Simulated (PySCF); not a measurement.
**ClNO: core ionisation energies**

Species: nitrosyl chloride, ClNO.
SMILES with atom numbers: `[O:1]=[N:2][Cl:3]`

Geometry (PBE0-D3(BJ)/def2-SVP, Å), atoms numbered from 1 in this order:
```
atom  x, y, z in Å
O1    -1.140   -0.314   -0.003
N2    -0.343    0.487   -0.015
Cl3    1.490   -0.208   -0.002
```

Method used: delta-SCF UKS SCAN, pcX-2 on the ionised atom, pcseg-1 elsewhere, spin-free X2C in PySCF. Binding energies are ΔSCF values: E(core-ionised, relaxed orbitals) − E(ground state) at a fixed geometry, referred to the vacuum level.

**Question.** What binding energy does each computed site have?

**Answer.** 
```tsv
atom(s)	bonded to	level	binding energy (eV)	2p1/2 (eV)	count
Cl3	N	Cl 1s	2828.33	–	1
Cl3	N	Cl 2p3/2	205.73	207.38	1
```

**Question.** Which photon energy gives electrons from Cl 1s of Cl3 a kinetic energy of 50 eV, and what is their de Broglie wavelength?

**Answer.** hν = 2828.33 + 50 = 2878.33 eV, recoil neglected; λ = 12.264 Å/√(E/eV) = 1.73 Å.

Not every level is listed. For 2p shells one spin-free hole was relaxed; a mean-field spin–orbit operator and the ground-state splitting of the three 2p orbitals were then diagonalised within the shell. The shell's mean is (2 × 2p3/2 + 2p1/2)/3, and the degeneracies 2j + 1 give areas of 2:1. 2p1/2 minus 2p3/2 (ligand field included): Cl 1.65 eV. No level of nitrogen or oxygen is listed. Geometry: PBE0-D3(BJ)/def2-SVP; no solvent, vibrations or thermal averaging.

The PySCF run behind this (3 atoms in its input) needed 6.4 s of wall time on one thread of Arm Neoverse V2, with a peak memory of 0.38 GiB. The host was shared with other jobs, which can slow a run.
